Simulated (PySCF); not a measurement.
An unknown is described by computed data only.

Elements present: C, F, H and N. Monoisotopic mass: 84.0124 u.

| Quantity | Value |
| --- | --- |
| Triplet | lowest triplet excitation (Tamm–Dancoff): 5.76 eV [TDA PBE0/def2-SVPD] |
| Polarisability | 42.9 au [PBE0/def2-SVPD] |
| Valence photoelectron | vertical ionisation energy: 13.03 eV [ΔSCF PBE0/def2-SVPD] |
| NMR, other nuclei | isotropic shieldings of nuclei other than C and H, by class: -63 (2 N), 394 (1 F) ppm [GIAO PBE0/pcSseg-1] |
| Rotational structure | rotational constants A, B, C: 5.917, 2.902, 2.045 GHz [PBE0-D3(BJ)/def2-SVP] |
| Dipole | 2.72 D [PBE0/def2-SVPD] |
| UV, first state | lowest singlet excitation: 6.85 eV (181 nm, f = 0.002) [TDDFT PBE0/def2-SVPD] |
| 13C NMR | chemical shifts (computed TMS as zero) by class: 114.8 (2 C), 64.5 (1 C) ppm [GIAO PBE0/pcSseg-1] |
| 1H NMR | chemical shifts (computed TMS as zero) by class: 5.33 (1 H) ppm [GIAO PBE0/pcSseg-1] |
| Couplings | largest of the computed one-bond spin–spin couplings (means over like bonds): 19F–13C -266.4, 13C–1H +169.7, 13C–13C +84.4 (×2), 15N–13C -17.0 (×2) Hz [B3LYP/pcJ-1] |

The electronic properties come from PySCF, for the isolated species, density fitting. Levels stand in brackets. Geometry: PBE0-D3(BJ)/def2-SVP; no solvent, vibrations or thermal averaging. NMR classes are plain means over equivalent atoms (diastereotopic ones count apart unless rotation or inversion swaps them), as if these changed places fast.

Q: Which formula fits the mass and the elements?

A: C3HFN2 (calculated 84.0124). No other formula that holds each of these elements comes within 0.0003 u with a fitting electron parity and a possible valence count.

Q: Give a SMILES that accounts for the data.

A: Numbering: `[N:1]#[C:2][CH:3]([F:4])[C:5]#[N:6]`. Its formula, C3HFN2, gives 4 degrees of unsaturation: 0 rings and 4 π bonds in the structure found. 3 carbons fall into 2 classes; from least to most shielded: nitrile carbon [C2/C5] (114.8 ppm, 2 C), sp3 C–F carbon [C3] (64.5 ppm). The one hydrogen (5.33 ppm): methine hydrogen. The other shieldings belong to: -63 ppm, nitrile nitrogen [N1/N6]; 394 ppm, alkyl fluorine [F4]. The couplings run between: -266.4 Hz, alkyl fluorine [F4] and sp3 C–F carbon [C3]; +169.7 Hz, sp3 C–F carbon [C3] and its hydrogen; +84.4 Hz, nitrile carbon [C2] and sp3 C–F carbon [C3] (with 1 like pair); -17.0 Hz, nitrile nitrogen [N1] and nitrile carbon [C2] (with 1 like pair). The optimised geometry has point group Cs and is an asymmetric top. Structure: `N#CC(F)C#N`. The assignments are read from this structure; whether some other isomer fits the data as well wasn't checked.

Wall times with 7 atoms in the input: PBE0/pcSseg-1 NMR shielding, 9.3 s; PBE0-D3(BJ)/def2-SVP geometry optimisation, 24 s; B3LYP/pcJ-1 indirect spin-spin coupling, 27 s; TDDFT PBE0/def2-SVPD, 59 s. They ran on one thread (processor not recorded). Each time covers all that its run computed.
